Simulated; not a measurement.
Chalcopyrite AgAlS2, treated with PBE-D3(BJ) (PAW).

Run with plane-wave cutoff 520 eV, 8×8×8 k mesh, Fermi–Dirac smearing 0.01 eV, no spin polarisation, scalar-relativistic PAW data made under PBE.

Results at a series of volumes:

```tsv
V (Å³/atom)	E − E_lowest (meV/atom)	P (GPa)
19.994	7.98	3.19
20.410	1.92	1.51
20.827	0.00	0.00
21.243	1.78	-1.34
21.660	6.85	-2.54
```

### Question
What bulk modulus B0 and pressure derivative B′ does a third-order Birch–Murnaghan fit give?

### Answer
V0 = 20.827 Å³/atom, B0 = 71.0 GPa, B′ = 4.7 (fit to the energies at full precision).

Shape and atoms are relaxed at each volume.

Note: the bulk modulus comes from volumes at which shape and atoms were relaxed.

The result took about 15 core-minutes (a rough figure).

The program is an electronic-structure code.
